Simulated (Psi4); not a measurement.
**NOF (nitrosyl fluoride): SCAN/cc-pVDZ (sweep point 4)**

What is the vertical ionisation energy of NOF (nitrosyl fluoride) at SCAN/cc-pVDZ (sweep point 4)? Input form: a Python script.

The results are computed with Psi4 1.11.

4 further runs of the same task are left out: 4 set aside as unsound or not needed.

## (1) The system as given

NOF: 3 atoms, total charge 0, spin state singlet. As SMILES, `O=NF`. The coordinates come from a GFN2-xTB relaxation.

Bond lengths: O1–N2 1.139 Å, N2–F3 1.492 Å. Angles: O1–N2–F3 111.3°.

## (2) A single-point energy at SCAN/cc-pVDZ (sweep point 4)

fno.py reads:

```python
import psi4

psi4.set_memory('1600 MB')
psi4.set_num_threads(1)
psi4.core.set_output_file('output.dat', False)

mol = psi4.geometry("""
O      1.66530225     0.45933573     0.96725632
N      0.27829997    -0.91016769     0.05497213
F     -1.94362111     0.45085086    -1.02224735
units au
symmetry c1
""")

psi4.set_options({
    'reference': 'rks',
    'puream': True,
    'scf_type': 'pk',
    'dft_radial_points': 50,
    'dft_spherical_points': 194,
})

energy_value = psi4.energy("scan/cc-pVDZ")
print(f'total energy {energy_value:.8f} hartree = {energy_value * 27.211386:.5f} eV')
for k, v in sorted(psi4.core.scalar_variables().items()):
    print(f'{k:45s} {v:18.10f}')
```

Run with:

```bash
python fno.py
```

output.dat (excerpt; [...] marks lines left out):

```text
[...]
  Running in c1 symmetry.
[...]
  Nuclear repulsion =   65.836732049838020
[...]
  Multiplicity = 1
[...]
  Nalpha       = 12
  Nbeta        = 12
[...]
    Number of basis functions: 42
[...]
   @RKS iter   1:  -229.61299407832990   -3.06945e-01   8.77246e-03 ADIIS/DIIS
[...]
   @RKS iter   9:  -229.65736639804598   -8.37105e-10   1.55932e-07 DIIS
[...]
    Orbital Energies [Eh]
    ---------------------
    Doubly Occupied:
       1A    -24.523101     2A    -19.126163     3A    -14.389459
       4A     -1.268967     5A     -1.122253     6A     -0.674814
       7A     -0.542381     8A     -0.522738     9A     -0.499137
      10A     -0.356976    11A     -0.340301    12A     -0.299585
[...]
  @RKS Final Energy:  -229.65736639804598
   => Energetics <=
    Nuclear Repulsion Energy =             65.8367320498380195
    One-Electron Energy =                -447.0164663705215844
    Two-Electron Energy =                 177.2694770556305457
    DFT Exchange-Correlation Energy =     -25.7471091329929607
    Empirical Dispersion Energy =           0.0000000000000000
    VV10 Nonlocal Energy =                  0.0000000000000000
    Total Energy =                       -229.6573663980459798
[...]
 Multipole Moments:
 ------------------------------------------------------------------------------------
     Multipole            Electronic (a.u.)      Nuclear  (a.u.)        Total (a.u.)
 ------------------------------------------------------------------------------------
 L = 1.  Multiply by 2.5417464519 to convert [e a0] to [Debye]
 Dipole X            :         -0.5532495            1.0280149            0.4747654
 Dipole Y            :          0.0572708           -0.1911438           -0.1338730
 Dipole Z            :         -0.0000000            0.0000000            0.0000000
 Magnitude           :                                                    0.4932790
[...]
```

The script printed:

```text
total energy -229.65736640 hartree = -6249.29524 eV
CURRENT ENERGY                                   -229.6573663980
CURRENT REFERENCE ENERGY                         -229.6573663980
DD SOLVATION ENERGY                                 0.0000000000
DFT FUNCTIONAL TOTAL ENERGY                      -229.6573663980
DFT TOTAL ENERGY                                 -229.6573663980
DFT VV10 ENERGY                                     0.0000000000
DFT XC ENERGY                                     -25.7471091330
GRID ELECTRONS ALPHA                               11.9999832157
GRID ELECTRONS BETA                                11.9999832157
GRID ELECTRONS TOTAL                               23.9999664315
NUCLEAR REPULSION ENERGY                           65.8367320498
ONE-ELECTRON ENERGY                              -447.0164663705
PCM POLARIZATION ENERGY                             0.0000000000
PE ENERGY                                           0.0000000000
SCF ITERATION ENERGY                             -229.6573663980
SCF ITERATIONS                                      9.0000000000
SCF TOTAL ENERGY                                 -229.6573663980
TWO-ELECTRON ENERGY                               177.2694770556
XC GRID RADIAL POINTS                              50.0000000000
XC GRID SPHERICAL POINTS                          194.0000000000
XC GRID TOTAL POINTS                            27740.0000000000
```

Wall time 2.5 s (1 thread of Intel Xeon 6975P-C (Granite Rapids), shared host); peak memory 0.31 GiB.

## (3) The doublet cation at the same level

fno.py reads:

```python
import psi4

psi4.set_memory('1600 MB')
psi4.set_num_threads(1)
psi4.set_output_file('psi4.out', False)

mol = psi4.geometry("""
1 2
O      1.66530225     0.45933573     0.96725632
N      0.27829997    -0.91016769     0.05497213
F     -1.94362111     0.45085086    -1.02224735
units au
symmetry c1
""")

psi4.set_options({
    'basis': 'cc-pVDZ',
    'reference': 'uks',
    'puream': True,
    'scf_type': 'pk',
    'dft_radial_points': 50,
    'dft_spherical_points': 194,
    'maxiter': 150,
})

e = psi4.energy('scan')
print('E =', round(e, 9))
```

Run with:

```bash
python fno.py
```

psi4.out (excerpt; [...] marks lines left out):

```text
[...]
  Running in c1 symmetry.
[...]
  Nuclear repulsion =   65.836732049838020
[...]
  Multiplicity = 2
[...]
  Nalpha       = 12
  Nbeta        = 11
[...]
    Number of basis functions: 42
[...]
   @UKS iter   1:  -229.15249385692127    1.53556e-01   6.89570e-03 ADIIS/DIIS
[...]
   @UKS iter  12:  -229.18947786590212   -3.43192e-09   4.15202e-07 DIIS
[...]
   @S^2 Observed:                7.704455999E-01
[...]
    Orbital Energies [Eh]
    ---------------------
    Alpha Occupied:
       1A    -24.966905     2A    -19.568436     3A    -14.808070
       4A     -1.676557     5A     -1.540985     6A     -1.072422
       7A     -0.951559     8A     -0.906827     9A     -0.902555
      10A     -0.747201    11A     -0.738361    12A     -0.734058
    Alpha Virtual:
      13A     -0.542968    14A     -0.427764    15A     -0.041561
      16A      0.308507    17A      0.327085    18A      0.335103
      19A      0.455350    20A      0.514488    21A      0.567984
      22A      0.594541    23A      0.813052    24A      0.867612
      25A      0.906116    26A      1.224947    27A      1.232894
[...]
  @UKS Final Energy:  -229.18947786590212
   => Energetics <=
    Nuclear Repulsion Energy =             65.8367320498380195
    One-Electron Energy =                -437.4618938452506427
    Two-Electron Energy =                 167.7035476871178048
    DFT Exchange-Correlation Energy =     -25.2678637576073122
    Empirical Dispersion Energy =           0.0000000000000000
    VV10 Nonlocal Energy =                  0.0000000000000000
    Total Energy =                       -229.1894778659021199
[...]
 Multipole Moments:
 ------------------------------------------------------------------------------------
     Multipole            Electronic (a.u.)      Nuclear  (a.u.)        Total (a.u.)
 ------------------------------------------------------------------------------------
 L = 1.  Multiply by 2.5417464519 to convert [e a0] to [Debye]
 Dipole X            :         -0.4117763            1.0280149            0.6162386
 Dipole Y            :         -0.0630719           -0.1911438           -0.2542156
 Dipole Z            :         -0.0000000            0.0000000           -0.0000000
 Magnitude           :                                                    0.6666150
[...]
```

The script printed:

```text
E = -229.189477866
```

It took 3 s on 1 thread of Intel Xeon 6975P-C (Granite Rapids), shared host; peak memory 0.31 GiB.

## (4) Summary of results

At SCAN/cc-pVDZ (sweep point 4):

| quantity | value |
| --- | --- |
| singlet NOF: total energy | -229.65737 Eh |
| singlet NOF: dipole moment | 1.25 D |
| singlet NOF: HOMO energy | -8.15 eV |
| singlet NOF: LUMO energy | -4.20 eV |
| singlet NOF: HOMO–LUMO gap | 3.95 eV |
| doublet cation: total energy | -229.18948 Eh |
| doublet cation: HOMO energy (highest over α and β) | -19.63 eV |
| doublet cation: LUMO energy (lowest over α and β) | -17.27 eV |
| doublet cation: ⟨S²⟩ | 0.770 |
| vertical ionisation energy (to the doublet cation) | 12.732 eV |

What this shows: Removing an electron at fixed nuclei costs 12.73 eV (294 kcal/mol). The negative HOMO energy of the first species, 8.15 eV, lies 4.58 eV below that difference.
